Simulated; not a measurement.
Input for the program: R-CCSD(T)/aug-cc-pV(D+d)Z on CH4 (SMILES C) with ghost functions, monomers drawn apart or pushed together. Files ending in .json are basis or fitting sets from the Basis Set Exchange.

Input:
```yaml
crystal:
  periodic: [false, false, false]
  atoms:
    - {symbol: C, position_ang: [0.08907237, -0.04279987, -0.04091320]}
    - {symbol: H, position_ang: [-0.95281287, 0.05251676, 0.26175068]}
    - {symbol: H, position_ang: [0.50384399, -0.96267908, 0.36889348]}
    - {symbol: H, position_ang: [0.14996931, -0.07019624, -1.12800003]}
    - {symbol: H, position_ang: [0.65536519, 0.80919831, 0.33271602]}
basis:
  gaussian:
    orbitals: aug-cc-pV_D+d_Z.json
    ghost_atoms:
      - {symbol: Si, position_ang: [-0.07045685, 0.03434172, 3.36177891]}
      - {symbol: H, position_ang: [0.45789672, -1.27677710, 2.92414472]}
      - {symbol: H, position_ang: [-1.42438536, 0.23541123, 2.79947953]}
      - {symbol: H, position_ang: [0.82677265, 1.11233028, 2.89000027]}
      - {symbol: H, position_ang: [-0.14241881, 0.06667033, 4.84053561]}
magnetization: {spin_polarized: false}
correlation: {method: ccsd_t, electrons: outside_noble_gas}
scf: {lower_state_search: off}
```

The head of its log:

```
WARN dft: RAYON_NUM_THREADS=1 ignored (pool sized by the plan → 1); use --threads N
Functional definition: HF
these checks for a lower state are left out or cut short: stability, starts, cluster_reference, orbital_swaps, neighbouring_geometries, increment
integrals: 0.23 GiB planned
1079 factors; integrals over basis functions are off by at most 1.9e-3 eV
mean field: 0.21 GiB planned
mean field evaluation 1: about -1092.4857 eV, gradient 2.4e1 eV
mean field evaluation 2: about -1092.4857 eV, gradient 2.4e1 eV
mean field evaluation 4: about -1093.8833 eV, gradient 1.5e0 eV
mean field evaluation 8: about -1093.8949 eV, gradient 1.9e-4 eV
mean field -1093.89488014 eV, -40.1998953766 hartree, gradient 8.7e-7 eV, S^2 0.000000; 0 other end points of the search recorded, 0 dependent functions left out
1 core orbitals not correlated
reference -1093.89488014 eV, -40.1998953766 hartree; 4, 4 occupied and 122, 122 virtual orbitals, 1079 factors
```

Q: What total energy does the run end on?

A: -40.3960 hartree (reference determinant -40.1999, T1 diagnostic 0.007).
